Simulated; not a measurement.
**Rock-salt LiF: Voigt–Reuss–Hill shear modulus by level of theory**

No measured value is used here.

### Question
Put these levels in order of the Voigt–Reuss–Hill shear modulus that they give for rock-salt LiF, smallest first: LDA, PBE, PBEsol, r²SCAN.

### Answer
PBE (46.1 GPa), PBEsol (52.0 GPa), r²SCAN (57.7 GPa), LDA (62.3 GPa)

Unless a cell is named, each level is at its own relaxed cell (LDA 7.47, PBE 8.42, PBEsol 8.04, r²SCAN 7.94 Å³/atom).

Each level is taken at its own relaxed cell. Cutoffs differ between the levels. The program's density-functional and Hartree–Fock values are scalar-relativistic unless marked +SOC, with PAW data made under PBE.
